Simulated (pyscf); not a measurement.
This saddle point was located with ωB97X-D3(BJ)/def2-SVP in PySCF.

```xyz
13

O      0.5100     1.5996    -0.1177
Si    -0.6394     0.4413    -0.3762
O     -0.0834    -0.8521    -1.2379
O     -1.8354     1.1636    -1.2443
O     -1.0589    -0.0355     1.2058
H      0.5597     2.2897    -0.7873
H      0.3038    -1.5729    -0.7309
H     -2.4550     0.5823    -1.6966
H     -1.8475    -0.9197     0.8196
F     -1.1646     2.1047     2.4376
C     -0.4164     1.0134     2.4520
F     -0.6378     0.3137     3.5507
H      0.6455     1.2206     2.2655
```
Charge 0, spin multiplicity 2.

Surface: doublet, charge 0. Lowest wavenumbers (cm⁻¹): 1896i, 36, 54, 128, 156.

**Question.** What reaction is this the transition state of?

**Answer.** orthosilicic acid (HO–Si(OH)(OH)–OH) + F–CH•–F ⇌ HO–Si(OH)(OH)–O–CH(F)–F + H atom (H•), a substitution at O read from left to right: H–O broken and C–O formed. At ωB97M-D3(BJ)/def2-TZVP it lies +210.7 kJ/mol from the left side and +168.8 kJ/mol from the right (each side as separated species at their lowest minima found). This is the saddle that the search found; another between the same sides may lie lower. The angle at the attacked O is 151°.
